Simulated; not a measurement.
`CC=C=CN` + H₂ → `C=C=CC` + NH₃  (hydrogenolysis of a C–N bond)

Computed with an electronic-structure code on PBE0-D4/def2-TZVP structures; ΔE is electronic, products minus reactants. CCSD(T)/CBS is the MP2 limit (def2-TZVPP, def2-QZVPP) plus CCSD(T) − MP2 in def2-TZVPP, frozen cores. This one scheme is used for every species. One conformer a species, not always the lowest.

| species | CCSD(T)/CBS(def2) energy (Eh) |
| --- | --- |
| `CC=C=CN` | -211.05901 |
| H₂ | -1.17544 |
| `C=C=CC` | -155.75749 |
| NH₃ | -56.50880 |

Q: Work out ΔE.

A: ΔE = (-155.75749) + (-56.50880) − (-211.05901) − (-1.17544) = -0.03184 Eh = -83.6 kJ/mol.

Largest T1 diagnostic among the species: 0.012.

From BLYP to BHLYP (50 % exact exchange), in def2-TZVPP and without D4, ΔE moves by −9.8 kJ/mol. In def2-TZVPP, CCSD(T) changes the Hartree–Fock value by +15.8 kJ/mol (the triples alone add +4.8 kJ/mol) and MP2 changes it by +19.5 kJ/mol. At CCSD(T), def2-SVP lies +12.1 kJ/mol from the extrapolated value and def2-TZVPP +0.4 kJ/mol.

Wall times of runs on species here: PBE0-D4/def2-TZVP vibrational analysis (4 runs), 0.15 s to 2.8 min each. They ran on 2 to 4 threads of AMD EPYC 7R13 or Intel Xeon Platinum 8488C (where recorded). Some shared hosts; development build.
